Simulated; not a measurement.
System: fluoroethane, C2H5F, net charge 0, singlet state. 
Coordinates optimised at B3LYP-D3(BJ)/def2-TZVP:
```xyz
8

C     -1.1844     0.1694     0.1999
C      0.3080     0.1938     0.4228
F      0.9625    -0.3908    -0.6677
H     -1.5420    -0.8555     0.0936
H     -1.6940     0.6258     1.0516
H     -1.4495     0.7268    -0.6992
H      0.5945    -0.3737     1.3112
H      0.6872     1.2141     0.5156
```

Atomisation energy built up term by term with the program (kcal/mol; UHF references for open shells; valence terms freeze the core; atomic spin-orbit terms are left out). CBS marks a two-point X^-3 extrapolation of the correlation energy; Hartree-Fock from the larger set (for Q and 5 zeta extrapolated as (X+1)exp(-9√X)).

| term | basis | kcal/mol |
|---|---|---|
| Hartree-Fock | CBS(cc-pVQZ,cc-pV5Z) | (withheld) |
| CCSD correlation | CBS(cc-pVQZ,cc-pV5Z) | 168.39 |
| (T) | CBS(cc-pVQZ,cc-pV5Z) | (withheld) |
| core correlation | cc-pwCVTZ | 2.31 |
| scalar relativity (X2C) | cc-pVTZ-DK against cc-pVTZ | -0.56 |
| sum: De |  | (withheld) |

Problem. Fill in the missing entries.

Solution. 
- Hartree-Fock, kcal/mol: 541.78
- (T), kcal/mol: 9.23
- sum: De, kcal/mol: 721.1
